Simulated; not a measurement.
# Relaxing Be₃Ru

The calculation used an electronic-structure code, DFT PBE, scalar-relativistic, plane waves, PAW. Cutoff 420 eV, Γ-centred k mesh, Gaussian smearing, no spin polarisation in the final step.

The start puts Be₃Ru on the A15 structure type (Pm-3n, No. 223), with Ru in place of Si, Be in place of Cr, at a guessed volume.

```
CELL_PARAMETERS angstrom
4.24580 0.00000 0.00000
0.00000 4.24580 0.00000
0.00000 0.00000 4.24580
ATOMIC_POSITIONS crystal
Be 0.00000 0.50000 0.25000
Be 0.00000 0.50000 0.75000
Be 0.25000 0.00000 0.50000
Be 0.75000 0.00000 0.50000
Be 0.50000 0.75000 0.00000
Be 0.50000 0.25000 0.00000
Ru 0.00000 0.00000 0.00000
Ru 0.50000 0.50000 0.50000
```

Steps on the 10×10×10 mesh (8 atoms). 3 of 4 steps are shown, and the free energy counts from the last. Trial steps that were taken back and renewals of the plane-wave basis can be among the rows.

```tsv
step	ΔF (meV/atom)	V (Å³/atom)	P (GPa)
1	2.4	9.57	3.65
2	0.1	9.76	0.37
4	0.0	9.78	0.01
```

A final relaxation ran on a 10×10×10 mesh. The relaxed crystal, Pm-3n (No. 223):

```
Be Ru
1.0
     4.27665    0.00000    0.00000
     0.00000    4.27665    0.00000
     0.00000    0.00000    4.27665
Be Ru
6 2
Cartesian
  0.0000 2.1383 1.0692
  0.0000 2.1383 3.2075
  1.0692 0.0000 2.1383
  3.2075 0.0000 2.1383
  2.1383 3.2075 0.0000
  2.1383 1.0692 0.0000
  0.0000 0.0000 0.0000
  2.1383 2.1383 2.1383
```

For Be₃Ru, the volume per atom is 9.78 Å³ and the density is 5.44 g/cm³. The energy over the elements is -0.01 eV/atom and the gap on the 10×10×10 mesh is 0 eV (a metal).

The zero of energy is the elements' standard structures at the same level; no fitted shifts are applied.

The final run used a 10×10×10 mesh on its 8-atom cell and 0.10 eV smearing. For metals, differences of a few meV/atom aren't resolved.

A later test with randomly moved atoms lowered the energy by 245 meV/atom on a coarse mesh, so it isn't stable against such moves and is likely a saddle point held by symmetry.

Cost: 5 runs of about 10 core-minutes in all, on Arm Neoverse V2 (shared hosts).